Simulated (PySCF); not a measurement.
Breaking a bond: CF₄, SMILES FC(F)(F)F. The C1–F5 bond (C1 also carries F, F, F; F5 carries nothing else) is pulled apart rigidly from the PBE0/def2-TZVP optimised geometry.

UHF/cc-pVDZ (PySCF); RHF/cc-pVDZ (PySCF); UKS-M06-2X = PySCF with unrestricted M06-2X/cc-pVDZ; RKS-M06-2X = restricted M06-2X/cc-pVDZ in PySCF.

Scanned distances (Å): 0.98, 1.05, 1.12, 1.19, 1.24, 1.27, 1.32, 1.37, 1.41, 1.43, 1.53, 1.62, 1.76, 1.99, 2.20, 2.35, 2.61, 2.92, 3.21, 3.55, 3.96, 4.67.

Question: Where does the unrestricted solution first break spin symmetry (<S²> of 0.01 or more)?

Answer: UHF: between 1.62 and 1.76 Å; UKS-M06-2X: between 1.99 and 2.20 Å.

| R / Å | <S²> UHF | E(RHF) − E(UHF) / mEh | <S²> UKS-M06-2X | E(RKS-M06-2X) − E(UKS-M06-2X) / mEh |
|---|---|---|---|---|
| 0.98 | 0.00 | 0.0 | 0.00 | 0.0 |
| 1.05 | 0.00 | 0.0 | 0.00 | 0.0 |
| 1.12 | 0.00 | 0.0 | 0.00 | 0.0 |
| 1.19 | 0.00 | 0.0 | 0.00 | 0.0 |
| 1.24 | 0.00 | 0.0 | 0.00 | 0.0 |
| 1.27 | 0.00 | 0.0 | 0.00 | 0.0 |
| 1.32 | 0.00 | 0.0 | 0.00 | 0.0 |
| 1.37 | 0.00 | 0.0 | 0.00 | 0.0 |
| 1.41 | 0.00 | 0.0 | 0.00 | 0.0 |
| 1.43 | 0.00 | 0.0 | 0.00 | 0.0 |
| 1.53 | 0.00 | 0.0 | 0.00 | 0.0 |
| 1.62 | 0.00 | 0.0 | 0.00 | 0.0 |
| 1.76 | 0.04 | 0.0 | 0.00 | 0.0 |
| 1.99 | 0.64 | 26.2 | 0.00 | 0.0 |
| 2.20 | 0.85 | 64.6 | 0.34 | 2.2 |
| 2.35 | 0.91 | 91.7 | 0.60 | 12.8 |
| 2.61 | 0.97 | 133.8 | 0.81 | 35.1 |
| 2.92 | 0.99 | 175.4 | 0.93 | 59.5 |
| 3.21 | 1.01 | 206.9 | 0.98 | 78.7 |
| 3.55 | 1.01 | 234.3 | 1.00 | 96.1 |
| 3.96 | 1.01 | 256.6 | 1.00 | 110.7 |
| 4.67 | 1.01 | 278.3 | 1.00 | 124.4 |
